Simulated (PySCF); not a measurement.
# singlet OF+ at PBE/def2-TZVP (preoptimised minimum)

Wanted: an optimisation with harmonic vibrations of singlet OF+. Input form: a Python script.

The calculation is run with PySCF 2.14.0.

3 further runs of the same task are left out: 3 set aside as unsound or not needed.

## 1. The system as given

OF+ has 2 atoms, charge +1, and is taken as a singlet. SMILES of the parent species: `[O]F`. All atoms were displaced at random from a relaxed shape. That shape belongs to the parent species and isn't relaxed for this state. The run starts from this shape.

Bond lengths: O1–F2 1.262 Å.

## 2. An optimisation with harmonic vibrations at PBE/def2-TZVP (preoptimised minimum)

input.py reads:

```python
from pyscf import gto, dft, symm
from pyscf.hessian import thermo
from pyscf.geomopt.geometric_solver import kernel as optimise

system = gto.M(
    atom='''
O        0.020199      -0.007860       0.004861
F        0.035415       0.019413       1.266820
''',
    basis='def2-tzvp',
    charge=1,
    verbose=3,
    max_memory=1860,
)

ks = dft.RKS(system)
ks.xc = 'pbe'
ks.grids.level = 4
ks.conv_tol = 1e-10
ks = ks.newton()
converged, mol_eq = optimise(ks, maxsteps=80)
print('converged:', converged)
print(mol_eq.tostring())

ks.reset(mol_eq)
system = mol_eq
ks.kernel()
etot = ks.e_tot
print('E(%s) = %.9f' % ('PBE', etot))
hess = ks.Hessian().kernel()
modes = thermo.harmonic_analysis(system, hess)
thermo.dump_normal_mode(system, modes)
symm.geom.TOLERANCE = 1e-3  # for the symmetry number
th = thermo.thermo(ks, modes['freq_au'], 298.15, 101325)
thermo.dump_thermo(system, th)
```

Command:

```sh
OMP_NUM_THREADS=1 python input.py
```

Log:

```text
maxiter                   80
----------------------------------------------------------
Custom engine selected.
Bonds will be generated from interatomic distances less than 1.20 times sum of covalent radii
6 internal coordinates being used (instead of 6 Cartesians)
Internal coordinate system (atoms numbered from 1):
Distance 1-2
Translation-X 1-2
Translation-Y 1-2
Translation-Z 1-2
Rotation-A 1-2
Rotation-B 1-2
Rotation-C 1-2
> ===== Optimization Info: ====
> Job type: Energy minimization
> Maximum number of optimization cycles: 80
> Initial / maximum trust radius (Angstrom): 0.100 / 0.300
> Convergence Criteria:
> Will converge when all 5 criteria are reached:
>  |Delta-E| < 1.00e-06
>  RMS-Grad  < 3.00e-04
>  Max-Grad  < 4.50e-04
>  RMS-Disp  < 1.20e-03
>  Max-Disp  < 1.80e-03
> === End Optimization Info ===

[... 6 lines left out ...]
WARN: Mole.unit (angstrom) is changed to Bohr
[... 3 lines left out ...]
converged SCF energy = -174.257984267062
[... 15 lines left out ...]
WARN: HOMO -0.7032193271931465 > LUMO -0.7461826052518704 was found in the canonicalized orbitals.
[... 17 lines left out ...]
WARN: HOMO -0.7021279666272271 > LUMO -0.7450991359468618 was found in the canonicalized orbitals.
[... 17 lines left out ...]
WARN: HOMO -0.7021959483653974 > LUMO -0.7451666404640302 was found in the canonicalized orbitals.
[... 10 lines left out ...]
Converged! =D
[... 5 lines left out ...]
WARN: HOMO -0.7021961437656097 > LUMO -0.7451668057628651 was found in the canonicalized orbitals.
[... 1 line left out ...]
converged SCF energy = -174.258327379356
E(PBE) = -174.258327379
Mode                                 0
Irrep
Freq [cm^-1]                     1340.6421
Reduced mass [au]                  17.2435
Force const [Dyne/A]               18.2600
Char temp [K]                    1928.8855
Normal mode                   x     y     z
       0   O                 0.00  0.00  0.18
       1   F                -0.00 -0.00 -0.16
temperature 298.1500 [K]
pressure 101325.00 [Pa]
Rotational constants [GHz] inf 37.60490 37.60490
Symmetry number 1
Zero-point energy (ZPE) 0.00305 [Eh]   8018.820 [J/mol]
                           tot       elec      trans        rot        vib
Entropy [J/mol/K]       203.960      0.000    153.086     50.778      0.096
Cv [J/mol/K]             21.327      0.000     12.472      8.314      0.541
Cp [J/mol/K]             29.642      0.000     20.786      8.314      0.541
Internal energy [J/mol]                      3718.434   2478.956   8043.717
Internal energy [Eh]   -174.25290  -174.25833
Enthalpy [J/mol]                             6197.391   2478.956   8043.717
Enthalpy [Eh]          -174.25196
Gibbs free energy [J/mol]                  -39445.229 -12660.461   8014.975
Gibbs free energy [Eh] -174.27512
```

It took 43 s on 1 thread of Arm Neoverse V2, shared host; peak memory 0.77 GiB.

## 3. Outcome

Level: PBE/def2-TZVP (preoptimised minimum).

```
                                                 quantity             value
                                             total energy     -174.25833 Eh
                                      harmonic wavenumber         1341 cm⁻¹
                                        zero-point energy        8.0 kJ/mol
ideal-gas entropy at 298.15 K (symmetry number 1 as used)  48.7 cal/(mol K)
```

**Reading.** At the final geometry: Bond lengths: O1–F2 1.244 Å. The run may have ended on a state above the lowest. The one mode is real, so the shape is a minimum at this level.
